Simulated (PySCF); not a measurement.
# Other spins and charges of CH$_{2}$, singlet at one geometry

Geometry (PBE0/def2-TZVP stationary point for this spin, not checked as a minimum):

```xyz
3

C     0.0000   -0.1011    0.0000
H     0.0000    0.6021   -0.8621
H     0.0000    0.6021    0.8621
```

Basis cc-pVDZ; PySCF 2.14.0. Correlated methods freeze the noble-gas cores. R marks a restricted (for open shells ROHF) determinant.

Gaps are energies of the second state less the first, at fixed atoms, for a selection of the levels run; mean-field and cluster levels share one orbital occupation for each state, and full CI takes the lowest of the symmetries tried.

Triplet less singlet: -0.068 eV at full CI (singlet A1, triplet B1, in C2v).

```tsv
level	gap (eV)	error (meV)
RHF	-0.658	-590
RMP2	-0.310	-242
RCCSD	-0.107	-39
RCCSD(T)	-0.080	-12
RCCSDT	-0.071	-3
```

Removing an electron, to the doublet: 10.253 eV at full CI (singlet A1, doublet ion A1, in C2v).

| level | gap (eV) | error (meV) |
| --- | --- | --- |
| RHF | 9.146 | -1107 |
| RMP2 | 10.022 | -231 |
| RCCSD | 10.200 | -53 |
| RCCSD(T) | 10.240 | -13 |
| RCCSDT | 10.249 | -4 |

Full CI is exact within this basis and frozen core; it isn't the basis-set limit.

Time and hardware: 38 timed runs behind this (inputs of 3 atoms) needed 0.13 s to 8.1 min of wall time each (median 1.2 s), on one thread of Arm Neoverse V1. Among them: CCSD(T)/cc-pVDZ (6 runs), 0.23 to 0.38 s each; CCSDT/cc-pVDZ (5 runs), 1.8 to 16 s each. The times give a sense of scale, and aren't a controlled comparison. The hosts were shared with other jobs.
